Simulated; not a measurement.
Run this with the Python package of the program (0.2.0) and show what comes out.

Script `pa.py`:
```python
"""Adding a proton to AlH3SSi."""

import dft
from ase import Atoms
import numpy as np

SETTINGS = {
    "basis": "def2-SVP",
    "method": "mp2",
    "charge": 1,
    "force_tol": 0.01,
}

atoms = Atoms(["Al", "Si", "S", "H", "H", "H"], positions=[
    (-1.2118, -0.6658, -0.3347),
    (0.7725, 0.2666, 0.412),
    (-0.8488, 1.6168, -0.0197),
    (-1.5823, -1.7807, -1.3619),
    (1.8645, 0.3472, -0.5923),
    (1.0481, 0.1518, 1.8505),
])
system = dft.Crystal.molecule_from_ase(atoms)

base = (
    system.calculation()
    .basis(gaussian=SETTINGS["basis"])
    .correlation(SETTINGS["method"])
)
symbols = [site.symbol for site in system.cartesian_sites]
start = np.array([site.position_ang for site in system.cartesian_sites], dtype=float)
data = base.relax(force_tolerance=0.01).run().report
end = np.array(data["positions_ang"])

# start the new hydrogen opposite the existing bonds
away = sum((end[2] - end[j]) / np.linalg.norm(end[2] - end[j]) for j in [0, 1]) + np.array([0.15, 0.1, -0.2])
proton = end[2] + 1.4 * away / np.linalg.norm(away)
acid = dft.Crystal.molecule()
for symbol, place in zip(symbols, end):
    acid = acid.atom(symbol, place.tolist())
acid = acid.atom("H", proton.tolist())
protonated = (
    acid.calculation()
    .basis(gaussian=SETTINGS["basis"])
    .correlation(SETTINGS["method"])
    .charge(SETTINGS["charge"])
    .relax(force_tolerance=SETTINGS["force_tol"], max_steps=80)
)
after = protonated.run().report
xyz = np.array(after["positions_ang"])
reach = np.linalg.norm(xyz[:-1] - xyz[-1], axis=1)
print(f"base {data['free_energy_ev']:.5f} eV, protonated {after['free_energy_ev']:.5f} eV")
print(f"the proton ends {reach.min():.3f} A from {symbols[reach.argmin()]}{reach.argmin()}")
print(f"electronic proton affinity {96.485332 * (data['free_energy_ev'] - after['free_energy_ev']):.1f} kJ/mol")
```

```console
$ python pa.py
base -25310.38094 eV, protonated -25318.80220 eV
the proton ends 1.350 A from S2
electronic proton affinity 812.5 kJ/mol
```

Total energies depend on the basis set; only differences at equal settings carry meaning. The proton is put on one chosen atom, which needn't be the most basic site, so the molecule's proton affinity can be higher; the ends are stationary points, not checked by frequencies, and zero-point and thermal terms count only where printed. Hardware and time: 42 s on 1 thread of Arm Neoverse V1, on a shared host, peak memory 0.22 GiB.

(Lines on the test bed's own set-up are left out of the output.)
